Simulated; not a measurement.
This script drives the program, Python API.

`bend.py`
```python
"""Energy of CH4S3 against one bond angle."""

import warnings

import dft as az
from ase import Atoms

warnings.simplefilter("ignore", az.DeckWarning)

atoms = Atoms(["C", "S", "S", "S", "H", "H", "H", "H"], positions=[
    (-0.3197, 1.2921, -0.4092),
    (0.8252, 0.584, 0.7087),
    (1.2244, -1.1754, -0.2621),
    (-0.1456, -2.4565, 0.3431),
    (0.0799, 1.485, -1.4248),
    (-0.6691, 2.3265, -0.0258),
    (-1.235, 0.7158, -0.5057),
    (0.3319, -2.8285, 1.5199),
])

# start the scan from a relaxed geometry
first = (
    az.Crystal.molecule_from_ase(atoms).calculation()
    .basis(gaussian="6-31G*")
    .functional("r2scan0")
    .relax(force_tolerance=0.02, max_steps=80)
)
atoms.positions = first.run(threads=1).report["positions_ang"]

rows = []
for angle in [90, 100, 110, 120, 135, 150, 165, 179]:
    bent = atoms.copy()
    bent.set_angle(1, 2, 3, angle, indices=[3, 7])
    calc = (
        az.Crystal.molecule_from_ase(bent).calculation()
        .basis(gaussian="6-31G*")
        .functional("r2scan0")
    )
    rows.append((angle, calc.run(threads=1).report["free_energy_ev"]))
floor = min(e for _, e in rows)
for angle, e in rows:
    print(f"angle S1-S2-S3 = {angle:3d} deg   {1000 * (e - floor):9.1f} meV")
```

It is started by `python bend.py`. Estimate its wall time and peak memory on 1 thread of Intel(R) Xeon(R) Platinum 8259CL CPU @ 2.50GHz (Skylake/Cascade Lake), with other jobs on the host.

It took about 88 s, with a peak of 0.26 GiB, for 9 runs of the engine.

```console
$ python bend.py
angle S1-S2-S3 =  90 deg       404.4 meV
angle S1-S2-S3 = 100 deg        66.7 meV
angle S1-S2-S3 = 110 deg         0.0 meV
angle S1-S2-S3 = 120 deg       127.6 meV
angle S1-S2-S3 = 135 deg       599.2 meV
angle S1-S2-S3 = 150 deg      1340.9 meV
angle S1-S2-S3 = 165 deg      2285.3 meV
angle S1-S2-S3 = 179 deg      3062.1 meV
```

These settings explore the input space; basis and method may be short of convergence. The scan is rigid, and the energies are electronic, in a modest basis. The zero is the lowest point of the grid, which needn't be the minimum.
